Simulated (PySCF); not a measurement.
Gas-phase reaction: 2 CHF₂ + 2 CHF → H₂ + 2 C₂HF₃

Energies from PySCF (xtb for GFN2), thermal terms from the rigid-rotor harmonic-oscillator model, ideal gas at 1 bar. † marks an energy on the PBE0/def2-TZVP geometry and frequencies; other levels use their own. CCSD(T) freezes the core. 6-31G* has spherical d functions here. Open shells (unrestricted): CHF₂ (multiplicity 2); the rest are closed-shell singlets. GFN2 has no spin-polarisation term. B3LYP is the form with VWN-RPA correlation. CHF₂, CHF: computed as isolated molecules; such fragments, hydroxides, amides, oligomers or adducts are transient or little studied in the gas. CCSD(T) isn't extrapolated to the basis-set limit.

```json
[
 {"level": "B3LYP/6-31G*", "ΔH°(298 K), kJ": "(withheld)"},
 {"level": "B3LYP/def2-TZVP†", "ΔH°(298 K), kJ": "-782"},
 {"level": "BLYP/def2-TZVP†", "ΔH°(298 K), kJ": "(withheld)"},
 {"level": "CCSD(T)/def2-SVP†", "ΔH°(298 K), kJ": "-786"},
 {"level": "GFN2-xTB", "ΔH°(298 K), kJ": "-972"},
 {"level": "HF/def2-TZVP†", "ΔH°(298 K), kJ": "-597"},
 {"level": "PBE/def2-SVP", "ΔH°(298 K), kJ": "-860"},
 {"level": "LDA/def2-TZVP†", "ΔH°(298 K), kJ": "(withheld)"},
 {"level": "ωB97M-V/def2-TZVP†", "ΔH°(298 K), kJ": "(withheld)"},
 {"level": "ωB97X-V/def2-TZVP†", "ΔH°(298 K), kJ": "-792"}
]
```

Q: Complete the blanks.

A: 
- B3LYP/6-31G*, ΔH°(298 K), kJ: -811
- BLYP/def2-TZVP†, ΔH°(298 K), kJ: -772
- LDA/def2-TZVP†, ΔH°(298 K), kJ: -956
- ωB97M-V/def2-TZVP†, ΔH°(298 K), kJ: -801
